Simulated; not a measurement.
C4H5, charge -1, singlet, at a GFN2-xTB geometry of the parent state (a state made from the parent by changing its charge) (a gas-phase anion, which may not be bound at this level); CAM-B3LYP/3-21G.

Here is a job for the program.
Input:
```yaml
crystal:
  periodic: [false, false, false]
  atoms:
    - {symbol: C, position_ang: [-0.01104778, 1.15299217, 0.29268087]}
    - {symbol: C, position_ang: [0.00606920, -1.07161673, 0.36284337]}
    - {symbol: C, position_ang: [0.77792320, 0.05175663, -0.24703001]}
    - {symbol: C, position_ang: [-0.77530873, 0.03948149, -0.25730269]}
    - {symbol: H, position_ang: [-0.01656875, 2.16285392, -0.07926104]}
    - {symbol: H, position_ang: [-0.00045853, -1.14950133, 1.44290558]}
    - {symbol: H, position_ang: [0.01698984, -2.03272552, -0.13990186]}
    - {symbol: H, position_ang: [1.48440418, 0.00352078, -1.05567554]}
    - {symbol: H, position_ang: [-1.47018212, -0.01982922, -1.07521641]}
basis:
  gaussian:
    orbitals: 3-21G.json
hamiltonian:
  xc: cam_b3lyp
total_charge: -1
```
The basis file holds 3-21G in the JSON format of the Basis Set Exchange.

Output, abridged:

```
Functional definition: CAM-B3LYP
619 factors; integrals over basis functions are off by at most 1.0e-3 eV
221 factors; integrals over basis functions are off by at most 5.9e-6 eV
mean field evaluation 1: about -4195.2030 eV, gradient 2.4e1 eV
mean field evaluation 2: about -4195.6963 eV, gradient 2.1e1 eV
mean field evaluation 4: about -4196.7982 eV, gradient 6.5e-1 eV
mean field evaluation 8: about -4196.7658 eV, gradient 3.6e-2 eV
mean field -4196.76575763 eV, -154.2282969229 hartree, gradient 1.4e-5 eV, S^2 0.000000; 0 other end points of the search recorded, 0 dependent functions left out
reference -4196.76582839 eV, -154.2282995232 hartree; 15, 15 occupied and 31, 31 virtual orbitals, 619 factors
Total energy: -4196.76582839 eV, -154.2282995232 hartree
```
